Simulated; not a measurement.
Consider the substitution at a C–O bond: `COCOC` + CH₃SH → `COCSC` + CH₃OH.

Gas-phase electronic energies from the program, PBE0-D4/def2-TZVP geometries. CBS: MP2 limit from def2 TZ/QZ plus the TZ coupled-cluster correction, frozen cores. This one scheme is used for every species. Functionals use def2-TZVPP. HSE06 is defined as in plane-wave codes. Each species was taken in one conformer, which may not be the lowest.

| level | ΔE (kcal/mol) | difference from CCSD(T)/CBS |
| --- | --- | --- |
| revPBE-D4 | -3.3 | -1.2 |
| r2SCAN-D4 | -1.5 | 0.6 |
| HSE06 | -1.7 | 0.4 |
| LC-ωPBE | -0.8 | 1.3 |
| MP2/def2-SVP | 1.6 | 3.7 |
| CCSD(T)/def2-SVP | 3.1 | 5.2 |
| CCSD/def2-TZVPP | 0.0 | 2.1 |
| SCS-MP2/def2-QZVPP | -2.0 | 0.1 |
| MP2/CBS(def2) | -3.8 | -1.7 |
| CCSD/CBS(def2) | -1.5 | 0.6 |
| CCSD(T)/CBS | -2.1 | 0 |

Largest T1 diagnostic among the species: 0.011.

The D4 term adds −1.0 kcal/mol with B3LYP and −0.5 kcal/mol with PBE0; it sums over pairs of atoms, weighted by their polarisabilities, and B3LYP, whose exchange is more repulsive, gets the larger term. In def2-TZVPP, CCSD(T) changes the Hartree–Fock value by −3.1 kcal/mol (the triples alone add −0.6 kcal/mol) and MP2 changes it by −4.8 kcal/mol.

B3LYP here is the variant with VWN-RPA as its local correlation; programs differ in this.

CCSD(T)/CBS has its own doubt, a few kJ/mol and more with outer-core shells, so smaller differences from it don't rank the levels.

Wall times of runs on species here (6 to 13 atoms): revPBE-D4/def2-TZVPP single point (4 runs), 0.3 to 2.3 s each; CCSD(T)/def2-TZVPP single point (4 runs), 1.4 s to 4.4 min each. They ran on 2 to 4 threads of various Arm Neoverse and Intel Xeon processors (where recorded). Some hosts were shared with other jobs. The program was a development build.
